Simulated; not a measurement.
Relaxation of methane (intended: SMILES C; every atom displaced at random, sigma 0.30 A). Method: frozen-core CCSD(T)/def2-TZVP, restricted as run.

Input:
```yaml
crystal:
  periodic: [false, false, false]
  atoms:
    - { symbol: C, position_ang: [-0.4713, -0.074, -0.0527] }
    - { symbol: H, position_ang: [-0.821, -0.1124, -0.9093] }
    - { symbol: H, position_ang: [0.2421, 0.709, 0.4723] }
    - { symbol: H, position_ang: [-0.4986, -0.3504, 1.1386] }
    - { symbol: H, position_ang: [1.5488, -0.1723, -0.6489] }
basis:
  gaussian: { orbitals: def2-TZVP }
correlation:
  method: ccsd_t
scf:
  omitted_lower_state_checks: [cluster_reference, increment]
magnetization:
  spin_polarized: false
relax:
  f_tol: 0.004
  max_steps: 150
  escape_saddle: false
```

Output:

```
[...]
reference -1093.77381756 eV, -40.1954464089 hartree; 4, 4 occupied and 50, 50 virtual orbitals, 448 factors
densities: 0.11 GiB planned
second order -5.16494565 eV of doubles, -0.00000000 eV of singles
coupled cluster: 0.10 GiB planned
cycle   1  -5.59283538 eV  change   -4.3e-1 eV  update   4.8e-2  0.01 s
cycle   2  -5.75587019 eV  change   -1.6e-1 eV  update   1.4e-2  0.01 s
cycle   3  -5.77891108 eV  change   -2.3e-2 eV  update   4.5e-3  0.01 s
cycle   4  -5.77937753 eV  change   -4.7e-4 eV  update   1.1e-3  0.01 s
cycle   5  -5.77946932 eV  change   -9.2e-5 eV  update   2.4e-4  0.01 s
cycle   6  -5.77950428 eV  change   -3.5e-5 eV  update   5.0e-5  0.01 s
cycle   7  -5.77952719 eV  change   -2.3e-5 eV  update   1.1e-5  0.02 s
cycle   8  -5.77952554 eV  change    1.7e-6 eV  update   1.9e-6  0.01 s
perturbative tasks: 0 of 84
perturbative tasks: 32 of 84
perturbative tasks: 64 of 84
perturbative correction -0.16798862 eV, -0.0061734678 hartree
the calculation of the forces begins
relax step   4: F+E_penalty+E_count = -1099.72133171 eV  Δ(F+E_penalty+E_count) = -1.396e0 eV  max|allowed force component| = 2.160e0 eV/Å  Δτ_max = 0.1955 Å  (31 SCF iters, accepted)
these checks for a lower state are left out or cut short: starts, cluster_reference, orbital_swaps, neighbouring_geometries, increment
integrals: 0.02 GiB planned
444 factors; integrals over basis functions are off by at most 9.7e-4 eV
mean field: 0.06 GiB planned
mean field -1094.24455927 eV, -40.2127458475 hartree, gradient 1.3e-6 eV, S^2 0.000000; 0 other end points of the search recorded, 0 dependent functions left out
1 core orbitals not correlated
reference -1094.24455927 eV, -40.2127458475 hartree; 4, 4 occupied and 50, 50 virtual orbitals, 444 factors
densities: 0.11 GiB planned
second order -5.10104197 eV of doubles, -0.00000000 eV of singles
coupled cluster: 0.10 GiB planned
cycle   1  -5.53168970 eV  change   -4.3e-1 eV  update   4.4e-2  0.02 s
cycle   2  -5.68093318 eV  change   -1.5e-1 eV  update   1.3e-2  0.01 s
cycle   3  -5.69789871 eV  change   -1.7e-2 eV  update   3.6e-3  0.01 s
cycle   4  -5.69802584 eV  change   -1.3e-4 eV  update   8.3e-4  0.01 s
cycle   5  -5.69801457 eV  change    1.1e-5 eV  update   1.7e-4  0.01 s
cycle   6  -5.69804749 eV  change   -3.3e-5 eV  update   3.4e-5  0.01 s
cycle   7  -5.69806265 eV  change   -1.5e-5 eV  update   7.5e-6  0.01 s
cycle   8  -5.69806160 eV  change    1.0e-6 eV  update   1.3e-6  0.01 s
perturbative tasks: 0 of 84
perturbative tasks: 32 of 84
perturbative tasks: 64 of 84
perturbative correction -0.15576114 eV, -0.0057241162 hartree
the calculation of the forces begins
relax step   5: F+E_penalty+E_count = -1100.09838200 eV  Δ(F+E_penalty+E_count) = -3.771e-1 eV  max|allowed force component| = 1.262e-1 eV/Å  Δτ_max = 0.1454 Å  (30 SCF iters, accepted)
these checks for a lower state are left out or cut short: starts, cluster_reference, orbital_swaps, neighbouring_geometries, increment
integrals: 0.02 GiB planned
444 factors; integrals over basis functions are off by at most 9.6e-4 eV
mean field: 0.06 GiB planned
mean field -1094.24895547 eV, -40.2129074049 hartree, gradient 1.7e-6 eV, S^2 0.000000; 0 other end points of the search recorded, 0 dependent functions left out
1 core orbitals not correlated
reference -1094.24895547 eV, -40.2129074049 hartree; 4, 4 occupied and 50, 50 virtual orbitals, 444 factors
densities: 0.11 GiB planned
second order -5.09907747 eV of doubles, -0.00000000 eV of singles
coupled cluster: 0.10 GiB planned
cycle   1  -5.52971251 eV  change   -4.3e-1 eV  update   4.4e-2  0.02 s
cycle   2  -5.67833856 eV  change   -1.5e-1 eV  update   1.3e-2  0.01 s
cycle   3  -5.69505859 eV  change   -1.7e-2 eV  update   3.6e-3  0.01 s
cycle   4  -5.69517009 eV  change   -1.1e-4 eV  update   8.2e-4  0.01 s
cycle   5  -5.69515497 eV  change    1.5e-5 eV  update   1.7e-4  0.01 s
cycle   6  -5.69518783 eV  change   -3.3e-5 eV  update   3.3e-5  0.01 s
cycle   7  -5.69520257 eV  change   -1.5e-5 eV  update   7.4e-6  0.01 s
cycle   8  -5.69520153 eV  change    1.0e-6 eV  update   1.3e-6  0.01 s
perturbative tasks: 0 of 84
perturbative tasks: 32 of 84
perturbative tasks: 64 of 84
perturbative correction -0.15527281 eV, -0.0057061705 hartree
the calculation of the forces begins
relax step   6: F+E_penalty+E_count = -1100.09942981 eV  Δ(F+E_penalty+E_count) = -1.048e-3 eV  max|allowed force component| = 6.434e-3 eV/Å  Δτ_max = 0.0072 Å  (25 SCF iters, accepted)
these checks for a lower state are left out or cut short: starts, cluster_reference, orbital_swaps, neighbouring_geometries, increment
integrals: 0.02 GiB planned
444 factors; integrals over basis functions are off by at most 9.6e-4 eV
mean field: 0.06 GiB planned
mean field -1094.24910887 eV, -40.2129130422 hartree, gradient 1.0e-6 eV, S^2 0.000000; 0 other end points of the search recorded, 0 dependent functions left out
1 core orbitals not correlated
reference -1094.24910887 eV, -40.2129130422 hartree; 4, 4 occupied and 50, 50 virtual orbitals, 444 factors
densities: 0.11 GiB planned
second order -5.09898970 eV of doubles, -0.00000000 eV of singles
coupled cluster: 0.10 GiB planned
cycle   1  -5.52962366 eV  change   -4.3e-1 eV  update   4.4e-2  0.01 s
cycle   2  -5.67822171 eV  change   -1.5e-1 eV  update   1.3e-2  0.01 s
cycle   3  -5.69493014 eV  change   -1.7e-2 eV  update   3.6e-3  0.01 s
cycle   4  -5.69504063 eV  change   -1.1e-4 eV  update   8.2e-4  0.01 s
cycle   5  -5.69502528 eV  change    1.5e-5 eV  update   1.7e-4  0.01 s
cycle   6  -5.69505792 eV  change   -3.3e-5 eV  update   3.3e-5  0.01 s
cycle   7  -5.69507279 eV  change   -1.5e-5 eV  update   7.4e-6  0.01 s
cycle   8  -5.69507167 eV  change    1.1e-6 eV  update   1.3e-6  0.01 s
perturbative tasks: 0 of 84
perturbative tasks: 32 of 84
perturbative tasks: 64 of 84
perturbative correction -0.15525047 eV, -0.0057053494 hartree
the calculation of the forces begins
relax step   7: F+E_penalty+E_count = -1100.09943100 eV  Δ(F+E_penalty+E_count) = -1.191e-6 eV  max|allowed force component| = 1.382e-5 eV/Å  Δτ_max = 0.0003 Å  (18 SCF iters, accepted)
these checks for a lower state are left out or cut short: cluster_reference, increment
integrals: 0.02 GiB planned
444 factors; integrals over basis functions are off by at most 9.6e-4 eV
mean field: 0.06 GiB planned
mean field evaluation 64: about -1093.0621 eV, gradient 2.2e1 eV
mean field -1094.24910887 eV, -40.2129130422 hartree, gradient 1.0e-6 eV, S^2 0.000000; 1 other end points of the search recorded, 0 dependent functions left out
1 core orbitals not correlated
reference -1094.24910887 eV, -40.2129130422 hartree; 4, 4 occupied and 50, 50 virtual orbitals, 444 factors
densities: 0.11 GiB planned
second order -5.09898970 eV of doubles, -0.00000000 eV of singles
coupled cluster: 0.10 GiB planned
cycle   1  -5.52962366 eV  change   -4.3e-1 eV  update   4.4e-2  0.02 s
cycle   2  -5.67822172 eV  change   -1.5e-1 eV  update   1.3e-2  0.01 s
cycle   3  -5.69493012 eV  change   -1.7e-2 eV  update   3.6e-3  0.01 s
cycle   4  -5.69504062 eV  change   -1.1e-4 eV  update   8.2e-4  0.01 s
cycle   5  -5.69502529 eV  change    1.5e-5 eV  update   1.7e-4  0.01 s
cycle   6  -5.69505789 eV  change   -3.3e-5 eV  update   3.3e-5  0.01 s
cycle   7  -5.69507287 eV  change   -1.5e-5 eV  update   7.4e-6  0.01 s
cycle   8  -5.69507164 eV  change    1.2e-6 eV  update   1.3e-6  0.02 s
perturbative tasks: 0 of 84
perturbative tasks: 32 of 84
perturbative tasks: 64 of 84
perturbative correction -0.15525046 eV, -0.0057053493 hartree
the calculation of the forces begins
Total energy: -1100.09943097 eV, -40.4279084141 hartree
Atom 0 at     0.000000    -0.000020    -0.000000 Å, force    -0.000011     0.000014     0.000004 eV/Å
Atom 1 at    -0.735433    -0.060510    -0.803885 Å, force     0.000001    -0.000004    -0.000006 eV/Å
Atom 2 at     0.111451     1.039207     0.313590 Å, force     0.000004     0.000008    -0.000001 eV/Å
Atom 3 at    -0.335972    -0.601315     0.846357 Å, force    -0.000002    -0.000012     0.000008 eV/Å
Atom 4 at     0.959954    -0.377462    -0.356062 Å, force     0.000008    -0.000006    -0.000006 eV/Å
Dipole moment:    -0.000000     0.000000     0.000000 e Å
Checks for a lower state left out: cluster_reference, increment
```

Vibrations at the relaxed geometry, end of the output:

```
cycle   7  -5.69523227 eV  change   -1.5e-5 eV  update   7.4e-6  0.01 s
cycle   8  -5.69523115 eV  change    1.1e-6 eV  update   1.3e-6  0.01 s
perturbative tasks: 0 of 84
perturbative tasks: 32 of 84
perturbative tasks: 64 of 84
perturbative correction -0.15527851 eV, -0.0057063802 hartree
the calculation of the forces begins
Total energy: -1100.09942818 eV, -40.4279083114 hartree
Atom 0 at     0.000000    -0.000020    -0.000000 Å, force    -0.000010     0.000016    -0.000008 eV/Å
Atom 1 at    -0.735433    -0.060510    -0.803885 Å, force    -0.000001    -0.000002    -0.000001 eV/Å
Atom 2 at     0.111451     1.039207     0.313590 Å, force     0.000002     0.000001     0.000002 eV/Å
Atom 3 at    -0.335972    -0.601315     0.846357 Å, force     0.000000    -0.000008     0.000008 eV/Å
Atom 4 at     0.959954    -0.377462    -0.356061 Å, force     0.000009    -0.000007    -0.000000 eV/Å
Dipole moment:    -0.000000     0.000000    -0.000000 e Å
Vibrations: 1354.10 1354.10 1354.10 1571.33 1571.34 3028.89 3149.52 3149.52 3149.53 cm⁻¹, zero-point energy 1.220155 eV
Checks for a lower state left out: cluster_reference, increment
```

Outcome: the intended bonds are there; minimum. Bonds are judged by distance (1.2 times the sum of covalent radii, 1.32 for bridging hydrogen, 1.5 where pieces are held stiffly; atoms across a flat four-ring of two O, N, S or halogen bridges, and doubly bridged s-block atoms, are not joined).
